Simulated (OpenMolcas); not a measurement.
**OH (SMILES [OH]): a chain of runs**

Aim: a series of 9 runs (ROHF/6-31G, CASSCF(7,5)/6-31G, CASPT2(7,5)/6-31G, CASPT2[IPEA 0](7,5)/6-31G, SC-NEVPT2(7,5)/6-31G, PC-NEVPT2(7,5)/6-31G, MC-PDFT[tPBE](7,5)/6-31G, MRCI(7,5)/6-31G, and more) of OH. 

The results are computed with OpenMolcas 26.06.

### 1 Starting point

The species is OH (2 atoms), meant as a doublet with charge 0. As SMILES, `[OH]`. The O1–H2 distance was set to 1.216 Å, away from the relaxed value.

Bond lengths: O1–H2 1.216 Å.

### 2 A single-point energy at ROHF/6-31G (run 1)

step1.input reads:

```
* HO Hartree-Fock

&GATEWAY
 BasLib=$CurrDir
 Coord
 2
 angstrom
 O        0.623787      -0.199714       0.321808
 H       -0.415880       0.133150      -0.214550
 Basis=6-31G
 Group=NoSym

&SEWARD

&SCF
 UHF
 Spin=2
 PrOrbitals=1 1

&RASSCF
 FileOrb=$Project.UnaOrb
 Spin=2
 Nactel=1 0 0
 Inactive=4
 Ras2=1
 OutOrbitals=Canonical
 OrbListing=Nothing
```

The basis set 6-31G is read from a file made from the Basis Set Exchange's data (not shown).

The run is started by

```console
$ export MOLCAS_MEM=1860
$ pymolcas step1.input > step1.log
```

Standard output, cut to the lines that bear on the results:

```text
--- Start Module: gateway ---
[...]
--- Stop Module: gateway /rc=_RC_ALL_IS_WELL_ ---
[...]
      Basis functions           11
[...]
--- Start Module: scf ---
[...]
       Convergence after  12 Iterations
[...]
::    Total SCF energy                                -75.3294896715
[...]
      Total spin, S                                     0.5223082739
[...]
--- Stop Module: scf /rc=_RC_ALL_IS_WELL_ ---
--- Start Module: rasscf ---
[...]
      Number of active orbitals                  1
[...]
      Spin quantum number                      0.5
[...]
      Active orbitals                            1
[...]
      Number of CSFs                             1
[...]
      Number of root(s) required                 1
[...]
      Convergence after  7 iterations
[...]
      printout of CI-coefficients larger than  0.05 for root  1
      energy=     -75.326674
      conf/sym  1     Coeff  Weight
             1  u   1.00000 1.00000
      Natural orbitals and occupation numbers for root  1
      sym 1:   1.000000
      ************************************************************************************************************************
      *                                                    Final results                                                     *
[...]
::    RASSCF root number  1 Total energy:    -75.32667368
[...]
      Total electronic charge=    9.000000
      Total            charge=   -0.000000
[...]
      Dipole Moment (debye):
      Origin of the operator (angstrom)=    0.5622   -0.1800    0.2900
                   X= -1.8456E+00               Y=  5.9089E-01               Z= -9.5212E-01           Total=  2.1591E+00
      Quadrupole Moment (debye*angstrom):
[...]
--- Stop Module: rasscf /rc=_RC_ALL_IS_WELL_ ---
[...]
```

Run time: 3.3 s. Hardware: 1 thread of Intel Xeon Platinum 8259CL at 2.50GHz (Skylake/Cascade Lake), shared host; peak memory 0.37 GiB.

### 3 A single-point energy at CASSCF(7,5)/6-31G (run 2)

step2.input reads:

```
&GATEWAY
BASLIB = $CurrDir
COORD
2
angstrom
O        0.623787      -0.199714       0.321808
H       -0.415880       0.133150      -0.214550
BASIS = 6-31G
GROUP = NoSym
&SEWARD
&RASSCF
FILEORB = $CurrDir/step1.RasOrb
SPIN = 2
NACTEL = 7 0 0
INACTIVE = 1
RAS2 = 5
ORBLISTING = Nothing
ORBAPPEAR = Compact
```

The basis set 6-31G is read from a file made from the Basis Set Exchange's data (not shown).

The run is started by

```console
$ export MOLCAS_MEM=1860
$ pymolcas step2.input > step2.log
```

Standard output, cut to the lines that bear on the results:

```text
--- Start Module: gateway ---
[...]
--- Stop Module: gateway /rc=_RC_ALL_IS_WELL_ ---
--- Start Module: seward ---
[...]
      Basis functions           11
--- Stop Module: seward /rc=_RC_ALL_IS_WELL_ ---
--- Start Module: rasscf ---
[...]
      Number of active orbitals                  5
[...]
      Spin quantum number                      0.5
[...]
      Active orbitals                            5
[...]
      Number of CSFs                            40
[...]
      Number of root(s) required                 1
[...]
      Convergence after  9 iterations
[...]
      printout of CI-coefficients larger than  0.05 for root  1
      energy=     -75.367788
      conf/sym  11111     Coeff  Weight
             1  222u0  -0.98122 0.96280
             8  2u2du  -0.05878 0.00346
            22  202u2  -0.17839 0.03182
      Natural orbitals and occupation numbers for root  1
      sym 1:   1.999084   1.931737   1.999598   1.000000   0.069582
      ************************************************************************************************************************
      *                                                    Final results                                                     *
[...]
::    RASSCF root number  1 Total energy:    -75.36778770
[...]
      Total electronic charge=    9.000000
      Total            charge=   -0.000000
[...]
      Dipole Moment (debye):
      Origin of the operator (angstrom)=    0.5622   -0.1800    0.2900
                   X= -1.4870E+00               Y=  4.7610E-01               Z= -7.6716E-01           Total=  1.7397E+00
      Quadrupole Moment (debye*angstrom):
[...]
--- Stop Module: rasscf /rc=_RC_ALL_IS_WELL_ ---
[...]
```

Wall time 2.6 s (1 thread of Intel Xeon Platinum 8259CL at 2.50GHz (Skylake/Cascade Lake), shared host); peak memory 0.37 GiB.

Runs 3 to 7 aren't shown in full; the table further down has their settings and results.

### 4 The energy at MRCI(7,5)/6-31G (run 8)

step8.inp reads:

```
* HO MRCI

&GATEWAY
 BasLib
 $CurrDir
 Coord
 2
 angstrom
 O        0.623787      -0.199714       0.321808
 H       -0.415880       0.133150      -0.214550
 Basis
 6-31G
 Group
 NoSym

&SEWARD

&RASSCF
 FileOrb
 $CurrDir/step2.RasOrb
 Spin
 2
 Nactel
 7 0 0
 Inactive
 1
 Ras2
 5
 OrbListing
 Nothing
 OrbAppear
 Compact

&MOTRA
 LumOrb
 Frozen
 1

&GUGA
 Electrons
 7
 Spin
 2
 Inactive
 0
 Active
 5
 CIAll
 1

&MRCI
 SDCI
```

The basis set 6-31G is read from a file made from the Basis Set Exchange's data (not shown).

The run is started by

```console
$ export MOLCAS_MEM=1860
$ pymolcas step8.inp > step8.log
```

Standard output, cut to the lines that bear on the results:

```text
--- Start Module: gateway ---
[...]
--- Stop Module: gateway /rc=_RC_ALL_IS_WELL_ ---
[...]
      Basis functions           11
[...]
      Number of active orbitals                  5
[...]
      Spin quantum number                      0.5
[...]
      Active orbitals                            5
[...]
      Number of CSFs                            40
[...]
      Number of root(s) required                 1
[...]
      Convergence after  4 iterations
[...]
      printout of CI-coefficients larger than  0.05 for root  1
      energy=     -75.367788
      conf/sym  11111     Coeff  Weight
             1  222u0  -0.98122 0.96280
             8  2u2du  -0.05878 0.00346
            22  202u2  -0.17839 0.03182
      Natural orbitals and occupation numbers for root  1
      sym 1:   1.999084   1.931737   1.999598   1.000000   0.069582
      ************************************************************************************************************************
      *                                                    Final results                                                     *
[...]
::    RASSCF root number  1 Total energy:    -75.36778770
[...]
      Dipole Moment (debye):
      Origin of the operator (angstrom)=    0.5622   -0.1800    0.2900
                   X= -1.4870E+00               Y=  4.7610E-01               Z= -7.6716E-01           Total=  1.7397E+00
      Quadrupole Moment (debye*angstrom):
[...]
      *** WARNING: Default frozen orbitals is overwritten by user input.
      *** Default values:   1
[...]
--- Start Module: guga ---
[...]
--- Stop Module: guga /rc=_RC_ALL_IS_WELL_ ---
--- Start Module: mrci ---
[...]
       (But an ACPF correction will be computed)
       USE THE DEFAULT ACPF G-VALUE GFAC=  0.28571428571428570
[...]
                      CI ENERGY:   -75.43919014
[...]
                ACPF CORRECTION:    -0.00119030
[...]
      Total electronic charge=    9.000000
      Total            charge=   -0.000000
[...]
     ACPF CORRECTION:     -0.00119030
[...]
  CI State   1     Total energy:    -75.43919014     QDav:     -0.00167761     QACPF:     -0.00119030
[...]
--- Stop Module: mrci /rc=_RC_ALL_IS_WELL_ ---
[...]
```

It took 2.7 s on 1 thread of Intel Xeon Platinum 8259CL at 2.50GHz (Skylake/Cascade Lake), shared host; peak memory 0.37 GiB.

### 5 A single-point energy at MRACPF(7,5)/6-31G (run 9)

step9.input reads:

```
* HO MR-ACPF
&gateway
baslib=$CurrDir
coord
2
angstrom
O        0.623787      -0.199714       0.321808
H       -0.415880       0.133150      -0.214550
basis=6-31G
group=NoSym
&seward
&rasscf
fileorb=$CurrDir/step2.RasOrb
spin=2
nactel=7 0 0
inactive=1
ras2=5
orblisting=Nothing
orbappear=Compact
&motra
lumorb
frozen=1
&guga
electrons=7
spin=2
inactive=0
active=5
ciall=1
&mrci
acpf
```

The basis set 6-31G is read from a file made from the Basis Set Exchange's data (not shown).

The run is started by

```console
$ export MOLCAS_MEM=1860
$ pymolcas step9.input > step9.log
```

Standard output, cut to the lines that bear on the results:

```text
--- Start Module: gateway ---
[...]
--- Stop Module: gateway /rc=_RC_ALL_IS_WELL_ ---
[...]
      Basis functions           11
[...]
      Number of active orbitals                  5
[...]
      Spin quantum number                      0.5
[...]
      Active orbitals                            5
[...]
      Number of CSFs                            40
[...]
      Number of root(s) required                 1
[...]
      Convergence after  4 iterations
[...]
      printout of CI-coefficients larger than  0.05 for root  1
      energy=     -75.367788
      conf/sym  11111     Coeff  Weight
             1  222u0  -0.98122 0.96280
             8  2u2du  -0.05878 0.00346
            22  202u2  -0.17839 0.03182
      Natural orbitals and occupation numbers for root  1
      sym 1:   1.999084   1.931737   1.999598   1.000000   0.069582
      ************************************************************************************************************************
      *                                                    Final results                                                     *
[...]
::    RASSCF root number  1 Total energy:    -75.36778770
[...]
      Dipole Moment (debye):
      Origin of the operator (angstrom)=    0.5622   -0.1800    0.2900
                   X= -1.4870E+00               Y=  4.7610E-01               Z= -7.6716E-01           Total=  1.7397E+00
      Quadrupole Moment (debye*angstrom):
[...]
      *** WARNING: Default frozen orbitals is overwritten by user input.
      *** Default values:   1
[...]
--- Start Module: guga ---
[...]
--- Stop Module: guga /rc=_RC_ALL_IS_WELL_ ---
--- Start Module: mrci ---
[...]
       USE THE DEFAULT ACPF G-VALUE GFAC=  0.28571428571428570
[...]
    MR ACPF CALCULATION.
[...]
            REFERENCE CI ENERGY:   -75.36778770
[...]
        ACPF CORRELATION ENERGY:    -0.07261517
                    ACPF ENERGY:   -75.44040287
[...]
      Total electronic charge=    9.000000
      Total            charge=   -0.000000
[...]
  ACPF State   1     Total energy:    -75.44040287
[...]
--- Stop Module: mrci /rc=_RC_ALL_IS_WELL_ ---
[...]
```

Run time: 3.6 s. Hardware: 1 thread of Intel Xeon Platinum 8259CL at 2.50GHz (Skylake/Cascade Lake), shared host; peak memory 0.37 GiB.

### 6 The series

```
run                      level   active rule  inactive  energy (Eh)  dipole moment (D) of the reference  wall time
  1                 ROHF/6-31G             –         –   -75.326674                                2.16      3.3 s
  2          CASSCF(7,5)/6-31G  full valence         1   -75.367788                                1.74      2.6 s
  3          CASPT2(7,5)/6-31G  full valence         1   -75.434170                                1.74      2.7 s
  4  CASPT2[IPEA 0](7,5)/6-31G  full valence         1   -75.435706                                1.74      2.7 s
  5       SC-NEVPT2(7,5)/6-31G  full valence         1   -75.427295                                1.74      2.6 s
  6       PC-NEVPT2(7,5)/6-31G  full valence         1   -75.428540                                1.74      2.6 s
  7   MC-PDFT[tPBE](7,5)/6-31G  full valence         1   -75.591937                                1.74      3.6 s
  8            MRCI(7,5)/6-31G  full valence         1   -75.439190                                1.74      2.7 s
  9          MRACPF(7,5)/6-31G  full valence         1   -75.440403                                1.74      3.6 s
```

### 7 Outcome

```
                                                quantity         value
                  run 9, MRACPF(7,5)/6-31G: total energy  -75.44040 Eh
run 9, MRACPF(7,5)/6-31G: dipole moment (CASSCF density)        1.74 D
```

In words: Below the ROHF energy at the same shape and in the same basis (6-31G): CASSCF(7,5) -41.1 mEh; CASPT2(7,5) -107.5 mEh; CASPT2[IPEA 0](7,5) -109.0 mEh; SC-NEVPT2(7,5) -100.6 mEh; PC-NEVPT2(7,5) -101.9 mEh; MRCI(7,5) -112.5 mEh. Active-space methods hold only the correlation inside their space unless a perturbation or CI step follows. All runs together took 26 s, the longest 3.6 s.
